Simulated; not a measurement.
C3H6, SMILES `[CH2]C[CH2]` (charge 0, multiplicity 3).

Cartesian coordinates (Å):
SMILES: [CH2]C[CH2]
```xyz
9

C     -1.1895    -0.5053     0.0323
C     -0.1143     0.5090    -0.1222
C      1.2716    -0.0276     0.0733
H     -1.5419    -1.0753    -0.8161
H     -1.5394    -0.7914     1.0150
H     -0.2753     1.3321     0.5930
H     -0.1770     0.9802    -1.1127
H      2.1280     0.6163    -0.0806
H      1.4379    -1.0381     0.4179
```
Charge 0, spin multiplicity 3.

Task: Give the CASSCF energy and the corrected energy for frozen-core SC-NEVPT2@CASSCF(2e,2o)/cc-pVTZ // B3LYP-D3(BJ)/def2-TZVP run with an electronic-structure code.

Result: 
```yaml
CASSCF energy: -117.0334 Ha
corrected_energy: -117.5096 Ha
```
